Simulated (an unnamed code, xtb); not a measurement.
**Isomers of C4H11N**

2 of its isomers, all singlets with charge 0: A = tert-butylamine `CC(C)(C)N`; B = N-isopropylmethylamine `CNC(C)C`.

Shapes, held fixed at every level: PBE0-D4/def2-TZVP. Flexible molecules stand in one conformer, not always the lowest. Programs: unnamed code, xtb 6.7.1.

A:

```xyz
16

C    -0.2396    0.6586   -1.3387
C    -0.0605    0.0978    0.0659
C     1.3553    0.3689    0.5571
C    -0.3258   -1.4087    0.0588
N    -0.9774    0.8221    0.9479
H    -0.0508    1.7337   -1.3442
H    -1.2601    0.4908   -1.6964
H     0.4435    0.1773   -2.0423
H     1.4921   -0.0095    1.5748
H     1.5547    1.4421    0.5647
H     2.0923   -0.1218   -0.0828
H    -0.2127   -1.8248    1.0642
H     0.3655   -1.9382   -0.6033
H    -1.3440   -1.6192   -0.2814
H    -0.8963    0.4710    1.8960
H    -1.9363    0.6600    0.6599
```

B:

```xyz
16

C    -0.2787    2.0126    0.2707
N     0.3193    0.7771    0.7210
C     0.3517   -0.2973   -0.2587
C     1.1587   -1.4505    0.3097
C    -1.0213   -0.7732   -0.7271
H    -0.2046    2.7613    1.0623
H     0.2816    2.3911   -0.5894
H    -1.3363    1.9433   -0.0282
H    -0.1367    0.4516    1.5656
H     0.8890    0.1025   -1.1292
H     1.2650   -2.2562   -0.4201
H     0.6610   -1.8678    1.1917
H     2.1513   -1.1121    0.6105
H    -0.9275   -1.5526   -1.4878
H    -1.6090    0.0395   -1.1588
H    -1.5864   -1.1919    0.1123
```

Electronic energies in kJ/mol, without zero-point or thermal terms.

Question: Which isomer should be the most stable, and roughly by how much?

Answer: A < B in rising energy, over a span of 46 kJ/mol, by CCSD(T)/CBS estimate. GFN0-xTB puts B lowest. The B − A difference spans -57.2 to +45.7 kJ/mol over the levels. The CBS estimate extrapolates MP2 from def2-TZVPP and def2-QZVPP and adds CCSD(T) − MP2 in the triple-zeta set, cores frozen. GFN0-xTB strays far from the other rows.

| level | kind | B − A |
| --- | --- | --- |
| GFN0-xTB | semi-empirical | -57.2 |
| HF/def2-TZVPP | Hartree–Fock | +34.7 |
| SPW92/def2-TZVPP | LDA | +40.3 |
| PBE0-D4/def2-TZVPP | global hybrid | +39.4 |
| r2SCAN0-D4/def2-TZVPP | global hybrid | +42.4 |
| wB97X-V/def2-TZVPP | range-separated hybrid | +40.5 |
| CCSD(T)/def2-SVP | coupled cluster or CI | +41.1 |
| CCSD(T)/def2-TZVPP | coupled cluster or CI | +44.9 |
| CCSD(T)/CBS estimate | coupled cluster or CI | +45.7 |

Time and hardware: timed runs on AMD EPYC 9R45 (Zen 5) or Intel Xeon Platinum 8375C (Ice Lake), where recorded. Among them: r2SCAN0-D4/def2-TZVPP single point in the unnamed code (2 runs, 16 atoms), 4.8 to 7.5 s each on 4 threads; MP2/def2-QZVPP single point in the unnamed code (2 runs, 16 atoms), 34 to 42 s each on 4 threads; CCSD(T)/def2-TZVPP single point in the unnamed code (2 runs, 16 atoms), 9.6 to 10 min each on 4 threads. The times give a sense of scale, and aren't a controlled comparison. Some hosts were shared, and the unnamed code was a development build.
